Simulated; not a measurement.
The first iterations of a band of C₂H₇Al (10 atoms, charge 0, multiplicity 1).

These are results of RKS PBE-D4/6-31G*, not measurements.

| Quantity | Value |
| --- | --- |
| movable images | 5 |
| climbing image | yes |
| spring | 5.0 eV/Å² |
| optimiser | quadratic models (default) |
| start path | through a guess of the saddle point |
| force threshold | 0.05 eV/Å |
| iteration limit | 60 |
| end points | relaxed |

Initial state:

```xyz
10
Properties=species:S:1:pos:R:3
Al 0.126 -0.088 0.456
H -0.224 -0.305 2.018
C 2.026 0.032 -0.064
H 2.570 -0.889 0.218
H 2.182 0.195 -1.144
H 2.529 0.857 0.476
C -1.373 0.036 -0.819
H -1.931 -0.919 -0.856
H -2.103 0.801 -0.494
H -1.065 0.280 -1.850
```

Final state:

```xyz
10
Properties=species:S:1:pos:R:3
Al -1.210 -1.164 0.790
H 1.644 0.187 1.427
C 2.018 0.244 0.393
H 2.142 -0.774 -0.009
H 1.310 0.806 -0.235
H 2.993 0.756 0.390
C -1.494 -0.168 -0.936
H -2.490 -0.381 -1.374
H -1.435 0.931 -0.801
H -0.742 -0.437 -1.705
```

| iteration | highest image above the first end (eV) | largest band force component (eV/Å) |
| --- | --- | --- |
| 1 | 4.908 | 4.732 |
| 2 | 4.063 | 1.933 |
| 3 | 3.355 | 2.135 |
| 4 | 2.814 | 1.876 |
| 5 | 2.171 | 1.200 |

Task: Does the band converge within its limit, and where does its top end?

Result: The run converged. It ended after 15 iterations with the highest image 2.830 eV above the first end. Neighbouring images differ by up to 2.8 eV, so the band resolves the path poorly. A vibrational analysis at the climbing image gives 2 clearly imaginary modes (1117i, 105i cm⁻¹): a point of higher order, so a lower path passes nearby. The orbitals stay closed-shell, which can raise the energy where a bond breaks towards radicals; this wasn't checked here.

Run time: 2.4 min on 1 thread of Arm Neoverse V1, on a shared host, peak memory 0.12 GiB.
